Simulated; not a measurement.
## One arrangement of a pair

The pair of HF (SMILES F, atoms 1–2) and CH$_{3}$NO (SMILES NC=O, atoms 3–8), both closed shells, in one local arrangement (a lower one may exist), relaxed at PBE0-D4/def2-TZVP:

```xyz
8
angstrom
F -0.1461 -0.7001 -2.0976
H 0.3001 0.0258 -1.6467
N -0.4368 -0.4368 0.7138
C 0.3556 0.6237 0.5497
O 0.8082 0.9969 -0.5239
H -0.6937 -0.9855 -0.0976
H -0.7750 -0.6899 1.6239
H 0.5876 1.1658 1.4785
```

Basis: def2-TZVPPD, with def2-QZVPPD for the basis limit; cores frozen in the correlated methods. B3LYP uses VWN-RPA correlation. Extrapolation: Hartree–Fock as exp(−7.88 √X), correlation as X^−2.97. Interaction energies count from these two fragments, frozen as in the pair, with the counterpoise correction; negative means bound.

(1) What is the interaction energy by CCSD(T) at an estimated basis limit (MP2 extrapolated from triple and quadruple zeta, plus CCSD(T) − MP2 in triple zeta)? (To be estimated.)

(2) Which atoms make the shortest contact between the fragments?

No T1 diagnostic of these runs exceeds 0.018.

Results:

(1) The calculation gives: -14.63 kcal/mol. Hartree–Fock alone gives -12.23 kcal/mol at the basis limit. It counts from the two fragments frozen as in the pair.

The same quantity by other methods in triple zeta, and each one's difference from that estimate:
| method | E_int (kcal/mol) | difference |
| --- | --- | --- |
| PBE-D4 | -15.40 | -0.77 |
| revPBE-D4 | -13.63 | 1.00 |
| BLYP-D4 | -14.20 | 0.43 |
| r2SCAN-D4 | -16.30 | -1.68 |
| B97M-V | -14.90 | -0.27 |
| PBE0-D4 | -15.82 | -1.19 |
| B3LYP-D4 | -15.15 | -0.52 |
| HSE06-D4 | -15.76 | -1.13 |
| wB97X-V | -15.15 | -0.52 |
| wB97M-V | -15.01 | -0.38 |
| B2PLYP | -14.01 | 0.61 |
| HF | -12.20 | 2.43 |
| MP2 | -13.32 | 1.31 |
| CCSD | -13.13 | 1.50 |
| CCSD(T) | -13.53 | 1.10 |
Differences are method less estimate.

(2) H2 and O5, 1.57 Å apart.

Energy to bend the free fragments (PBE0-D4 minima) into their shapes in the pair, CCSD(T)/def2-TZVPPD: HF 1.26 kcal/mol; CH$_{3}$NO 0.32 kcal/mol. This must be added to the interaction energy to get the binding energy from relaxed fragments.

Basis-set superposition shift (counterpoise-corrected less uncorrected): CCSD(T) 1.12; MP2 1.11; HF 0.07; PBE0-D4 0.08; wB97M-V 0.08 kcal/mol.

For scale, one of the runs: CCSD(T)/def2-TZVPPD, 222 basis functions, launched by `dft run in.yaml --threads 4 --pin off --events-out ev --progress --plain --max-ram 9574MiB`. The run took 62 s on 4 CPU threads of an Arm Neoverse V2 (shared host), with 3.8 GiB of host memory at its peak.
